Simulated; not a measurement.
Born–Oppenheimer molecular dynamics of CH₅B (7 atoms, charge 0, multiplicity 1). It starts from a relaxed structure.

Theory: RKS PBE-D4/cc-pVDZ.

```yaml
ensemble: NVE (velocity Verlet)
time_step: 4 fs
steps_asked: 40
starting_velocities_drawn_for: 300 K
seed: 305102
```

First frame:

```xyz
7
Properties=species:S:1:pos:R:3
B 0.017 0.016 -0.010
H 0.002 -0.043 1.207
C 1.362 0.082 -0.788
H 1.612 -1.006 -0.916
H 1.308 0.492 -1.815
H 2.219 0.514 -0.235
H -1.046 -0.055 -0.602
```

Task: What does the run give?

Result: The run went to its last step.

```
steps done                                               : 40
time covered                                             : 160 fs
mean temperature over the second half                    : 129935 K
spread of the potential energy over the second half      : 54.4 meV per atom
mean potential energy of the second half above the start : 3984.1 meV per atom
```

The conserved energy changed by up to 16000 meV per atom, so the integration failed: the time step of 4 fs is too long for the fastest motions that this run met, and the later frames carry no physical meaning.

Task: What happens to the structure?

Result: Parted: B1–H2 1.22 → 140.53 Å, B1–H7 1.22 → 51.25 Å, C3–H4 1.12 → 85.01 Å, C3–H5 1.11 → 37.83 Å, C3–H6 1.11 → 35.03 Å. It ends as CB + H + H + H + H + H. Pairs count as bonded within 1.25 times the sum of covalent radii (0.12 Å more for H–H). The details hang on the random start.

Task: How do temperature and energy run in time?

Result: 
| time (fs) | T (K) | potential energy less start (eV) | conserved less start (meV/atom) |
| --- | --- | --- | --- |
| 0 | 300 | 0.000 | 0.00 |
| 12 | 7215 | 6.359 | 1546.95 |
| 24 | 96958 | 17.736 | 11457.98 |
| 36 | 123162 | 23.290 | 14670.76 |
| 48 | 133603 | 25.880 | 16004.85 |
| 60 | 130622 | 27.411 | 15948.30 |
| 72 | 130759 | 27.365 | 15954.42 |
| 84 | 129371 | 28.335 | 15964.88 |
| 96 | 129747 | 28.101 | 15966.17 |
| 108 | 129654 | 28.022 | 15946.27 |
| 120 | 130261 | 27.607 | 15943.08 |
| 132 | 130813 | 27.266 | 15945.23 |
| 144 | 129319 | 28.365 | 15964.22 |
| 156 | 130085 | 27.665 | 15934.99 |

Run time: 4.4 min on 1 thread of Intel(R) Xeon(R) 6975P-C (Granite Rapids) (shared host), peak memory 0.11 GiB.
